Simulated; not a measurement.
**C5H10 (SMILES C/C=C/CC) at CAM-B3LYP/6-31G(d) (spherical functions)**

Aim: the vertical ionisation energy of C5H10 at CAM-B3LYP/6-31G* (spherical functions), from 2 runs. 

The results are computed with an electronic-structure code.

39 further runs of the same task are left out: 39 set aside as unsound or not needed. Runs told in other sessions of the task aren't counted.

### 1 The system as given

C5H10: 15 atoms, total charge 0, spin state singlet. As SMILES, `C/C=C/CC`. The shape is that of a PBE0-D4/def2-TZVP optimisation. This is one conformer, not always the lowest.

Bond lengths: C1–C2 1.491 Å, C2–C3 1.328 Å, C3–C4 1.495 Å, C4–C5 1.517 Å, C1–H6 1.095 Å, C1–H7 1.095 Å, C1–H8 1.092 Å, C2–H9 1.088 Å, C3–H10 1.090 Å, C4–H11 1.098 Å, C4–H12 1.098 Å, C5–H13 1.093 Å, C5–H14 1.093 Å, C5–H15 1.092 Å. Some angles: C1–C2–C3 124.7°, C2–C3–C4 126.6°, C3–C4–C5 115.7°, C1–C2–H9 116.1°, C3–C2–H9 119.2°, C2–C1–H6 111.2°, C2–C1–H7 111.2°, C2–C1–H8 111.4°, C2–C3–H10 118.1°, C4–C3–H10 115.3°.

### 2 A single-point energy at CAM-B3LYP/6-31G(d) (spherical functions)

Contents of in.yaml:

```yaml
crystal:
  periodic: [false, false, false]
  atoms:
    - symbol: C
      position_ang: [-1.488790, 1.488490, 1.259190]
    - symbol: C
      position_ang: [-0.593350, 0.719320, 0.348690]
    - symbol: C
      position_ang: [-0.042640, -0.452210, 0.643000]
    - symbol: C
      position_ang: [0.859500, -1.258980, -0.234690]
    - symbol: C
      position_ang: [1.160260, -0.661430, -1.595800]
    - symbol: H
      position_ang: [-2.470540, 1.653640, 0.803480]
    - symbol: H
      position_ang: [-1.076090, 2.478760, 1.477860]
    - symbol: H
      position_ang: [-1.638130, 0.966510, 2.206660]
    - symbol: H
      position_ang: [-0.392220, 1.171790, -0.620050]
    - symbol: H
      position_ang: [-0.255590, -0.889100, 1.618640]
    - symbol: H
      position_ang: [1.799320, -1.435930, 0.304380]
    - symbol: H
      position_ang: [0.418470, -2.256320, -0.360850]
    - symbol: H
      position_ang: [1.650110, 0.311300, -1.504370]
    - symbol: H
      position_ang: [0.247020, -0.520630, -2.179470]
    - symbol: H
      position_ang: [1.822670, -1.315200, -2.166650]
basis:
  gaussian:
    orbitals: 6-31G_st_-spherical.json
output: {orbitals: {seedname: orbitals}}
hamiltonian:
  xc: {name: CAM-B3LYP}
accuracy: high
```

The basis set 6-31G* is read from a file made from the Basis Set Exchange's data (not shown).

Launch:

```console
$ dft run in.yaml --threads 1 --pin off --max-ram 3480MiB --events-out events.jsonl --progress --plain --runs-dir runs
```

Standard output:

```text
Warning: RAYON_NUM_THREADS=1 ignored (pool sized by the plan → 1); use --threads N
Functional definition: CAM-B3LYP
  name "CAM-B3LYP"
  parameter alpha = 0.19
  parameter beta = 0.46
  parameter omega = 0.33/bohr
  parameter ac = 0.81
  exchange = (1 - alpha - beta)*b88_x + beta*b88_x_sr(omega) + alpha*exact_x + beta*exact_x_lr(omega)
  correlation = (1 - ac)*vwn5_c + ac*lyp_c
2326 factors; integrals over basis functions are off by at most 6.1e-9 eV
468 factors; integrals over basis functions are off by at most 2.2e-9 eV
mean field evaluation 1: about -5339.1291 eV, gradient 4.5e1 eV
mean field evaluation 2: about -5340.8818 eV, gradient 3.6e1 eV
mean field evaluation 4: about -5344.1364 eV, gradient 7.7e-1 eV
mean field evaluation 8: about -5344.4200 eV, gradient 4.2e-2 eV
mean field evaluation 16: about -5344.4200 eV, gradient 1.7e-6 eV
mean field -5344.42003014 eV, -196.4038135297 hartree, gradient 3.8e-8 eV, S^2 0.000000; 0 other end points of the search recorded, 0 dependent functions left out
reference -5344.42004957 eV, -196.4038142435 hartree; 20, 20 occupied and 70, 70 virtual orbitals, 2326 factors
Total energy: -5344.42004957 eV, -196.4038142435 hartree
```

It took 11 s on 1 thread of Arm Neoverse V2, shared host; peak memory 0.37 GiB.

### 3 The doublet cation

Contents of run.yaml:

```yaml
crystal:
  periodic: [false, false, false]
  atoms:
    - {symbol: C, position_ang: [-1.488790, 1.488490, 1.259190]}
    - {symbol: C, position_ang: [-0.593350, 0.719320, 0.348690]}
    - {symbol: C, position_ang: [-0.042640, -0.452210, 0.643000]}
    - {symbol: C, position_ang: [0.859500, -1.258980, -0.234690]}
    - {symbol: C, position_ang: [1.160260, -0.661430, -1.595800]}
    - {symbol: H, position_ang: [-2.470540, 1.653640, 0.803480]}
    - {symbol: H, position_ang: [-1.076090, 2.478760, 1.477860]}
    - {symbol: H, position_ang: [-1.638130, 0.966510, 2.206660]}
    - {symbol: H, position_ang: [-0.392220, 1.171790, -0.620050]}
    - {symbol: H, position_ang: [-0.255590, -0.889100, 1.618640]}
    - {symbol: H, position_ang: [1.799320, -1.435930, 0.304380]}
    - {symbol: H, position_ang: [0.418470, -2.256320, -0.360850]}
    - {symbol: H, position_ang: [1.650110, 0.311300, -1.504370]}
    - {symbol: H, position_ang: [0.247020, -0.520630, -2.179470]}
    - {symbol: H, position_ang: [1.822670, -1.315200, -2.166650]}
basis:
  gaussian:
    orbitals: 6-31G_st_-spherical.json
hamiltonian:
  xc: {name: CAM-B3LYP}
output: {orbitals: {seedname: orbitals}}
magnetization:
  spin_polarized: true
  initial_magnetization: 1
total_charge: 1
accuracy: high
```

The basis set 6-31G* is read from a file made from the Basis Set Exchange's data (not shown).

Launch:

```console
$ dft run run.yaml --threads 1 --pin off --max-ram 3480MiB --events-out events.jsonl --progress --plain --runs-dir runs
```

Standard output:

```text
Warning: RAYON_NUM_THREADS=1 ignored (pool sized by the plan → 1); use --threads N
Functional definition: CAM-B3LYP
  name "CAM-B3LYP"
  parameter alpha = 0.19
  parameter beta = 0.46
  parameter omega = 0.33/bohr
  parameter ac = 0.81
  exchange = (1 - alpha - beta)*b88_x + beta*b88_x_sr(omega) + alpha*exact_x + beta*exact_x_lr(omega)
  correlation = (1 - ac)*vwn5_c + ac*lyp_c
2326 factors; integrals over basis functions are off by at most 6.1e-9 eV
468 factors; integrals over basis functions are off by at most 2.2e-9 eV
mean field evaluation 1: about -5327.9357 eV, gradient 3.8e1 eV
mean field evaluation 2: about -5330.8404 eV, gradient 3.0e1 eV
mean field evaluation 4: about -5335.2464 eV, gradient 7.7e-1 eV
mean field evaluation 8: about -5335.5364 eV, gradient 5.8e-2 eV
mean field evaluation 16: about -5335.5365 eV, gradient 3.0e-4 eV
mean field -5335.53647871 eV, -196.0773490362 hartree, gradient 5.4e-8 eV, S^2 0.752024; 0 other end points of the search recorded, 0 dependent functions left out
reference -5335.53649682 eV, -196.0773497015 hartree; 20, 19 occupied and 70, 71 virtual orbitals, 2326 factors
Total energy: -5335.53649682 eV, -196.0773497015 hartree
```

It took 23 s on 1 thread of Arm Neoverse V2, shared host; peak memory 0.53 GiB.

### 4 What came out

Level: CAM-B3LYP/6-31G* (spherical functions).

| quantity | value |
| --- | --- |
| singlet C5H10: total energy | -196.40381 Eh |
| singlet C5H10: HOMO energy | -7.92 eV |
| singlet C5H10: LUMO energy | 2.58 eV |
| singlet C5H10: HOMO–LUMO gap | 10.50 eV |
| doublet cation: total energy | -196.07735 Eh |
| doublet cation: HOMO energy (highest over α and β) | -15.53 eV |
| doublet cation: LUMO energy (lowest over α and β) | -9.84 eV |
| doublet cation: ⟨S²⟩ | 0.752 |
| vertical ionisation energy (to the doublet cation) | 8.884 eV |

In words: The vertical ionisation energy comes to 8.88 eV (857 kJ/mol). −ε(HOMO) before ionisation, 7.92 eV, is 0.96 eV below this ionisation energy.
